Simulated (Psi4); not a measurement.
# CS2 (carbon disulfide) at SCS-DLPNO-MP2/cc-pVDZ-F12 (density fitting, density fitting for correlation, pno convergence tight)

Aim: the energy change on altering one bond length of CS2 (carbon disulfide) at SCS-DLPNO-MP2/cc-pVDZ-F12 (density fitting, density fitting for correlation, pno convergence tight), from 2 runs. 

The calculation is run with Psi4 1.11.

## Step 1: The structure to begin with

CS2 has 3 atoms, charge 0, and is taken as a singlet. As SMILES, `S=C=S`. Geometry: relaxed at PBE0-D4/def2-TZVP.

Bond lengths: S1–C2 1.548 Å, C2–S3 1.548 Å. Angles: S1–C2–S3 180.0°.

## Step 2: A single-point energy at SCS-DLPNO-MP2/cc-pVDZ-F12 (density fitting, density fitting for correlation, pno convergence tight)

Contents of input.in:

```
memory 1600 mb

molecule system {
  0 1
  S      1.357000    -0.156000     0.729100
  C      0.000000     0.000000     0.000000
  S     -1.357000     0.156000    -0.729100
  symmetry c1
}

set globals {
  basis cc-pVDZ-F12
  freeze_core true
  pno_convergence tight
  scf_type df
}

energy('scs-dlpno-mp2')
```

Run with:

```
$ psi4 input.in input.out -n 1
```

input.out:

```text
Psi4 1.11 release

   => Loading Basis Set <=

    Name: CC-PVDZ-F12
    Role: ORBITAL
    Keyword: BASIS

         ---------------------------------------------------------
                                   SCF
                              RHF Reference
                        1 Threads,   1525 MiB Core
         ---------------------------------------------------------

  ==> Geometry <==

    Molecular point group: c1
    Full point group: D_inf_h

    Geometry (in Angstrom), charge = 0, multiplicity = 1:

[... 93 lines left out ...]
   @DF-RHF iter   1:  -832.94333729810626   -4.05039e-01   2.30764e-03 DIIS/ADIIS
[... 3 lines left out ...]
   @DF-RHF iter   5:  -832.96442134504696   -2.06832e-04   3.57300e-05 DIIS
[... 3 lines left out ...]
   @DF-RHF iter   9:  -832.96443736288404   -9.58380e-11   1.57371e-08 DIIS
[... 32 lines left out ...]
  @DF-RHF Final Energy:  -832.96443736288586
[... 6 lines left out ...]
    Total Energy =                       -832.9644373628857466
[... 37 lines left out ...]
  DLPNO convergence set to TIGHT.
[... 21 lines left out ...]
    @Boys    2   4.9094109540824988E+01   3.550335E-01
[... 27 lines left out ...]
    Screened LMO pair energy =  0.000000000000
[... 22 lines left out ...]
    Storing transformed LMO/PAO integrals in sparse format.
    Required memory: 0.003 GiB (0.00 % reduction from dense format)

  ==> Transforming 3-Index Integrals to LMO/PAO basis <==

  ==> Forming Pair Natural Orbitals <==

    Natural Orbitals per Local MO pair:
      Avg:  71 NOs
      Min:  59 NOs
      Max:  78 NOs

    PNO truncation energy = -0.000002353383

  ==> Local MP2 <==

    E_CONVERGENCE = 1.00e-06
    R_CONVERGENCE = 1.00e-06

                     Corr. Energy    Delta E     Max R
  @LMP2 iter   0:  -0.428500755593 -4.285e-01  4.077e-04
  @LMP2 iter   1:  -0.440257673673 -1.176e-02  1.571e-04
  @LMP2 iter   2:  -0.441299135183 -1.041e-03  4.586e-05
  @LMP2 iter   3:  -0.441468403920 -1.693e-04  1.519e-05
  @LMP2 iter   4:  -0.441485223162 -1.682e-05  3.145e-06
  @LMP2 iter   5:  -0.441486605982 -1.383e-06  9.475e-07
  @LMP2 iter   6:  -0.441486682091 -7.611e-08  2.276e-07

  Total DLPNO-MP2 Correlation Energy:  -0.441489035475
    MP2 Correlation Energy:            -0.441486682091
    LMO Truncation Correction:          0.000000000000
    PNO Truncation Correction:         -0.000002353383

	total time  =          1 seconds =       0.02 minutes

    Psi4 run time: 0:00:02.08
```

Wall time 2.9 s (1 thread of Intel Xeon 6975P-C (Granite Rapids), shared host); peak memory 0.3 GiB.

## Step 3: The distorted shape, same level

Contents of cs2.xyz:

```xyz
3
CS2
S      2.714009    -0.312001     1.458205
C      0.000000     0.000000     0.000000
S     -1.357000     0.156000    -0.729100
```

Contents of cs2_ase.py:

```python
import numpy as np
from ase.calculators.psi4 import Psi4
from ase.io import read

atoms = read('cs2.xyz')
calc = Psi4(atoms=atoms, method='scs-dlpno-mp2', basis='cc-pVDZ-F12', memory='1600MB', num_threads=1, charge=0, multiplicity=1, label='psi4-calc')
calc.psi4.set_options({'freeze_core': True, 'pno_convergence': 'tight', 'scf_type': 'df'})
atoms.calc = calc

print(f'energy: {atoms.get_potential_energy():.6f} eV')
```

Run with:

```
$ python cs2_ase.py
```

psi4-calc.dat:

```text
=> Loading Basis Set <=

    Name: CC-PVDZ-F12
    Role: ORBITAL
    Keyword: BASIS

         ---------------------------------------------------------
                                   SCF
                              RHF Reference
                        1 Threads,   1525 MiB Core
         ---------------------------------------------------------

  ==> Geometry <==

    Molecular point group: c1
    Full point group: C_inf_v

    Geometry (in Angstrom), charge = 0, multiplicity = 1:

[... 94 lines left out ...]
   @DF-RHF iter   2:  -832.67319755197786   -1.19882e-01   3.38303e-03 DIIS/ADIIS
[... 4 lines left out ...]
   @DF-RHF iter   7:  -832.78615019540689   -3.38863e-05   8.88916e-06 DIIS
[... 4 lines left out ...]
   @DF-RHF iter  12:  -832.78615154158638   -4.03588e-11   1.18471e-08 DIIS
[... 36 lines left out ...]
    Nuclear Repulsion Energy =             78.3790428616703707
[... 18 lines left out ...]
 Dipole Y            :          0.1034868           -0.0006505            0.1028364
[... 42 lines left out ...]
    @Boys    1   1.1909173041674811E+02   1.053139E-01
[... 28 lines left out ...]
    Screened LMO pair energy =  0.000000000000
[... 22 lines left out ...]
    Storing transformed LMO/PAO integrals in sparse format.
    Required memory: 0.003 GiB (0.00 % reduction from dense format)

  ==> Transforming 3-Index Integrals to LMO/PAO basis <==

  ==> Forming Pair Natural Orbitals <==

    Natural Orbitals per Local MO pair:
      Avg:  51 NOs
      Min:  37 NOs
      Max:  62 NOs

    PNO truncation energy = -0.000001845118

  ==> Local MP2 <==

    E_CONVERGENCE = 1.00e-06
    R_CONVERGENCE = 1.00e-06

                     Corr. Energy    Delta E     Max R
  @LMP2 iter   0:  -0.383395954394 -3.834e-01  7.789e-04
  @LMP2 iter   1:  -0.393283885367 -9.888e-03  4.198e-04
  @LMP2 iter   2:  -0.394654923671 -1.371e-03  9.364e-05
  @LMP2 iter   3:  -0.394773273343 -1.183e-04  2.274e-05
  @LMP2 iter   4:  -0.394777972916 -4.700e-06  2.491e-06
  @LMP2 iter   5:  -0.394778110604 -1.377e-07  7.701e-07

  Total DLPNO-MP2 Correlation Energy:  -0.394779955722
    MP2 Correlation Energy:            -0.394778110604
    LMO Truncation Correction:          0.000000000000
    PNO Truncation Correction:         -0.000001845118

	total time  =          0 seconds =       0.00 minutes
```

Standard output:

```text
energy: -22671.941918 eV
```

Wall time 2.7 s (1 thread of Intel Xeon 6975P-C (Granite Rapids), shared host); peak memory 0.33 GiB.

## Step 4: Summary of results

Level: SCS-DLPNO-MP2/cc-pVDZ-F12 (density fitting, density fitting for correlation, pno convergence tight), 11 core orbitals frozen.

| quantity | value |
| --- | --- |
| first shape: total energy | -833.38896 Eh |
| first shape: HOMO energy (Hartree–Fock orbitals) | -10.14 eV |
| first shape: LUMO energy (Hartree–Fock orbitals) | 1.10 eV |
| first shape: HOMO–LUMO gap (Hartree–Fock orbitals) | 11.25 eV |
| first shape: correlation energy (11 core orbitals frozen) | -424.5 mEh |
| distorted shape: total energy | -833.17850 Eh |
| distorted shape: HOMO energy (Hartree–Fock orbitals) | -10.44 eV |
| distorted shape: LUMO energy (Hartree–Fock orbitals) | -1.16 eV |
| distorted shape: HOMO–LUMO gap (Hartree–Fock orbitals) | 9.28 eV |
| distorted shape: correlation energy (11 core orbitals frozen) | -392.4 mEh |
| energy change with the S1–C2 bond stretched from 1.548 to 3.097 Å | 5.727 eV |

In words: One bond (distorted shape) is far stretched, which a spin-restricted single reference describes badly; perturbation theory on it can break down and give far too much correlation. With the S1–C2 bond stretched from 1.548 to 3.097 Å the energy rises by 5.73 eV (132 kcal/mol). The first shape isn't relaxed at this level, so the change isn't measured from a minimum. A restricted reference can't describe the breaking bond well at this length.
